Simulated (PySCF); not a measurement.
All of these have the formula C5H6O. Computed with TDDFT CAM-B3LYP/def2-SVPD, vertical, gas phase, core orbitals frozen in the response in PySCF 2.14.0, density-fitted response routines. Geometries: PBE0-D3(BJ)/def2-SVP; one conformer of each isolated species. Triplets are in the Tamm–Dancoff approximation.

A. `O=C1C=CCC1`
B. `C=CC(=O)C=C`
C. `C=C/C=C/C=O`

Lowest singlet levels (six at most, fewer where fewer were computed) with oscillator strengths:

1. 361 nm (f 0.000); 227 nm (f 0.008); 223 nm (f 0.481); 185 nm (f 0.000); 176 nm (f 0.001); 174 nm (f 0.000); T1 3.01 eV
2. 333 nm (f 0.000); 241 nm (f 0.856); 183 nm (f 0.001); 176 nm (f 0.000); 174 nm (f 0.017); 172 nm (f 0.004); T1 2.77 eV
3. 309 nm (f 0.000); 200 nm (f 0.322); 178 nm (f 0.000); 172 nm (f 0.017); 163 nm (f 0.008); 159 nm (f 0.000); T1 3.56 eV

**Question.** Match each spectrum to its molecule.

**Answer.** 1 = B, 2 = C, 3 = A.
- A: S1 at 4.01 eV, HOMO→LUMO (93%); Löwdin shares by element: HOMO oxygen 60%, carbon 33% or more; LUMO carbon 65% or more, oxygen 18% (atoms not listed hold the other 17%); HOMO -8.63 and LUMO -0.27 eV; point group Cs, 3 of its 6 listed states under f = 0.0005.
- B: S1 at 3.43 eV, HOMO→LUMO (96%); Löwdin shares by element: HOMO oxygen 63%, carbon 30% or more; LUMO carbon 52% or more, oxygen 17% (atoms not listed hold the other 32%); HOMO -8.99 and LUMO -1.27 eV; point group C2v, 3 of its 6 listed states under f = 0.0005.
- C: S1 at 3.72 eV, HOMO-1→LUMO (86%), HOMO-1→LUMO+2 (12%); Löwdin shares by element: HOMO carbon 79% or more (atoms not listed hold the other 21%); LUMO carbon 52% or more, oxygen 15% (atoms not listed hold the other 33%); HOMO -8.68 and LUMO -1.28 eV; point group Cs, 2 of its 6 listed states under f = 0.0005.

Cost: 3 timed runs behind this (TDDFT CAM-B3LYP/def2-SVPD; inputs of 12 atoms) took 70 to 91 s of wall time each, on one thread of Arm Neoverse V2 (where recorded). Some hosts were shared with other jobs, which can slow a run.
